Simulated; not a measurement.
**Pulling the pair apart**

The pair of CH$_{2}$O (SMILES C=O, atoms 1–4) and CO$_{2}$ (SMILES O=C=O, atoms 5–7), both closed shells, in one local arrangement (a lower one may exist), relaxed at PBE0-D4/def2-TZVP:

```csv
atom,x (Å),y (Å),z (Å)
C1,0.0025,0.0254,-1.5011
O2,-0.9046,-0.1461,-0.7384
H3,-0.1511,0.0169,-2.5978
H4,1.0364,0.2002,-1.1471
O5,-1.0408,-0.2211,2.4487
C6,-0.0006,-0.0330,1.9832
O7,1.0581,0.1577,1.5524
```

CO$_{2}$ is shifted rigidly along the line between the mean atom positions of the two fragments (negative: closer). Counterpoise interaction energies in kcal/mol. Computed with an electronic-structure code (basis: def2-TZVPPD); correlated methods freeze the cores. B3LYP uses VWN-RPA correlation.

```csv
shift (Å),B3LYP-D4,PBE0-D4,MP2
-0.29,-2.09,-2.06,-1.54
-0.14,-2.77,-2.67,-2.25
0.00,-2.94,-2.83,-2.46
0.14,-2.83,-2.75,-2.41
0.34,-2.47,-2.45,-2.13
0.72,-1.72,-1.78,-1.52
1.44,-0.79,-0.86,-0.72
2.87,-0.22,-0.23,-0.21
```

Question: What does CCSD(T) give at these shifts? (Judge from chemistry; the value comes from the calculation.)

Answer: By the calculation: -1.67, -2.39, -2.60, -2.53, -2.24, -1.59, -0.76, -0.22 kcal/mol. For zero shift, CCSD(T) at an estimated basis limit (MP2 extrapolated from triple and quadruple zeta, plus CCSD(T) − MP2 in triple zeta) gives -2.91 kcal/mol. These are counterpoise interaction energies, counted from the two frozen fragments.

No T1 diagnostic of these runs exceeds 0.018.

For scale, one of the runs: CCSD(T)/def2-TZVPPD, 228 basis functions, launched by `dft run in.yaml --threads 4 --pin off --events-out ev --progress --plain --max-ram 9574MiB`. The run took 94 s on 4 CPU threads of an Arm Neoverse V2 (shared host), with 4.1 GiB of host memory at its peak.
